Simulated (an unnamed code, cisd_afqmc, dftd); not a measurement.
Reaction: C2H5NO (SMILES CC(N)=O) → C2H3O (SMILES C[C]=O, doublet) + NH2 (SMILES [NH2], doublet) (the C-N bond breaks)
Each species at its own B3LYP-D3(BJ)/def2-TZVP minimum (unnamed code), one conformer.

Property: bond dissociation energy (enthalpy at 298 K, B3LYP-D3(BJ) rigid-rotor harmonic-oscillator terms), in kJ/mol. Radicals and triplets start from unrestricted determinants; spin-orbit coupling is neglected. Cores are frozen in correlated methods. Rows without X2C or -DK are non-relativistic. AFQMC is phaseless with a CISD trial state; ± is one standard error, without the phaseless bias. Outlying blocks are dropped, and bars are widened where a walk drifts. Over all cases where full CI ran beside it in this data, AFQMC minus full CI had a median of +0.1 mEh and passed +0.4 mEh in a tenth of the cases. CBS(X,Y): correlation extrapolated as X^-3, Hartree-Fock from the larger set. A bracket is a step between two methods taken in the basis named. The functionals are non-relativistic, so their misses hold any scalar relativity. '+ core + X2C': CCSD(T) terms for core correlation (cc-pwCVTZ) and scalar relativity (cc-pVTZ-DK).

| level | program | bond dissociation energy (kJ/mol) | difference against the last row |
|---|---|---|---|
| r2SCAN-D3(BJ)/def2-TZVPD | unnamed code + dftd3 | 396.2 | -15.9 |
| MP2/cc-pVQZ | unnamed code | 435.3 | 23.2 |
| CCSD(T)/CBS(cc-pVTZ,cc-pVQZ) | unnamed code | 411.4 | -0.7 |
| CCSD(T)/CBS(cc-pVTZ,cc-pVQZ) + core + X2C | unnamed code | 413.1 | 1.0 |
| CCSDT(Q)/cc-pVDZ | unnamed code | 377.7 | -34.4 |
| AFQMC/CISD/cc-pVTZ | cisd_afqmc | 397.0 ± 1.5 | -15.1 |
| CCSD(T)/CBS(cc-pVTZ,cc-pVQZ) + [AFQMC/CISD - CCSD(T)]/cc-pVTZ + core + X2C | unnamed code + cisd_afqmc | 411.7 ± 1.5 | -0.4 |
| CCSD(T)/CBS(cc-pVTZ,cc-pVQZ) + [CCSDT(Q) - CCSD(T)]/cc-pVDZ + core + X2C | unnamed code | 412.1 | 0.0 |
